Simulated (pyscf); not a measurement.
# Hydrogen abstraction: H₃C–CH₂–O–O• + water (H₂O) -> H₃C–CH₂–O–OH + hydroxyl (OH•)

Gas phase, doublet surface, charge 0. Bonds broken: O10–H11. Bonds formed: O4–H11. PySCF, gas phase, ωB97X-D3(BJ)/def2-SVP geometries.

Transition state (Å):

```xyz
12

C     -0.3365     0.1973     1.4497
C      0.2765     0.9596     0.2857
O      0.5658     0.1368    -0.8417
O     -0.6275    -0.2731    -1.4330
H      0.3042    -0.6476     1.7448
H     -0.4519     0.8682     2.3153
H     -1.3302    -0.1973     1.1922
H      1.2625     1.3709     0.5534
H     -0.3712     1.7923    -0.0382
O     -0.6057    -2.4394    -0.5439
H     -0.8886    -1.1184    -0.8962
H      0.3651    -2.4039    -0.6415
```

One imaginary mode, 928i cm⁻¹; descent along it reached the two sides named, in the forms told below.

```tsv
bond	change	reactant side (Å)	saddle	product side
O10–H11	breaks	1.026	1.396	2.018
O4–H11	forms	3.4	1.035	0.977
```

Electronic energies relative to the separated reactants (kcal/mol):

```csv
level,barrier,reaction energy
ωB97X-D3(BJ)/def2-TZVP,34.5,+35.9
PBE/def2-TZVP,23.8,+40.1
r²SCAN/def2-TZVP,25.4,+36.0
B3LYP-D3(BJ)/def2-TZVP,28.7,+35.5
PBE0-D3(BJ)/def2-TZVP,30.4,+35.9
M06-2X/def2-TZVP,33.5,+34.2
ωB97M-D3(BJ)/def2-TZVP,33.4,+34.7
HF/def2-TZVP,37.7,+24.4
```

With ωB97M-D3(BJ)/def2-TZVP energies and thermal terms (ideal gas, 1 atm, RRHO with modes under 100 cm⁻¹ raised to 100, one conformer, R ln 2 for chiral ones without a mode under 150 cm⁻¹), in kcal/mol:

```json
[
 {"T (K)": "298", "ΔH‡": "31.3", "ΔG‡": "41.1", "ΔH": "+33.9", "ΔG": "+34.1"},
 {"T (K)": "600", "ΔH‡": "31.7", "ΔG‡": "50.9", "ΔH": "+34.3", "ΔG": "+34.2"},
 {"T (K)": "900", "ΔH‡": "32.4", "ΔG‡": "60.4", "ΔH": "+34.7", "ΔG": "+34.1"},
 {"T (K)": "1200", "ΔH‡": "33.3", "ΔG‡": "69.6", "ΔH": "+35.1", "ΔG": "+33.8"}
]
```

On the product side the descent ends in a complex, 6.7 kcal/mol under the separated species and 5.3 kcal/mol under the saddle at ωB97X-D3(BJ)/def2-TZVP. At ωB97X-D3(BJ)/def2-TZVP, B3LYP-D3(BJ), PBE0-D3(BJ), M06-2X, ωB97M-D3(BJ) the saddle lies under the separated products, which points to a path from their complex (located at ωB97X-D3(BJ) alone), and parting the products costs more than the saddle. At PBE and r²SCAN, in single points on the same geometry, it lies further still under the separated products; without the complex's energy at these levels, they don't tell whether a reverse barrier remains. This saddle turned up in a search for another step; its sides and bond changes are read from the two ends of the descent. The reactant-side end is not a relaxed minimum: its O10–H11 bond is still longer than in free water. H₃C–CH₂–O–O• lies 43.3 kcal/mol over its isomer H₃C–CH(O•)–OH (electronic energy, ωB97M-D3(BJ)/def2-TZVP). H₃C–CH₂–O–OH lies 66.0 kcal/mol over its isomer H₃C–CH(OH)–OH (electronic energy, ωB97M-D3(BJ)/def2-TZVP). One saddle was located; it need not be the lowest between these sides. The angle at the transferred H is 149°. Left out: orbital degeneracy and the spin-orbit lowering of OH.
